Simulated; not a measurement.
Run this with the program's Python interface and show what comes out.

`conformers_c5h6o.py`
```python
"""Rank force-field conformers of C5H6O by single points."""

import dft as az
from rdkit import Chem
from rdkit.Chem import AllChem

rd = Chem.AddHs(Chem.MolFromSmiles("C#CCC(C)=O"))
ids = list(AllChem.EmbedMultipleConfs(rd, numConfs=20, randomSeed=393, pruneRmsThresh=0.4))
field = [energy for _, energy in AllChem.MMFFOptimizeMoleculeConfs(rd)]
distinct = {round(e, 2): i for i, e in zip(ids, field)}
chosen = sorted(distinct.items())[:5]
found = []
for force_field, index in chosen:
    molecule = az.Crystal.molecule()
    for atom, xyz in zip(rd.GetAtoms(), rd.GetConformer(index).GetPositions()):
        molecule = molecule.atom(atom.GetSymbol(), xyz.round(5).tolist())
    job = (
        molecule.calculation()
        .basis(gaussian="6-31G*")
        .functional("b3lyp", dispersion="d3bj")
    )
    found.append(job.run(threads=1).report["free_energy_ev"])
print("conformer   MMFF (kcal/mol)   this level (kJ/mol)")
for (force_field, index), e in zip(chosen, found):
    print(f"{index:9d} {force_field - chosen[0][0]:17.2f} {96.485332 * (e - min(found)):17.3f}")
```

```console
$ python conformers_c5h6o.py
conformer   MMFF (kcal/mol)   this level (kJ/mol)
        5              0.00             0.000
        0              1.27             4.885
```

The conformers keep their force-field geometries. b3lyp holds the VWN-RPA fit, as in Gaussian; the form of ORCA and Turbomole is b3lyp5. Run time: 11 s on 1 thread of Arm Neoverse N1, on a shared host, peak memory 0.31 GiB.
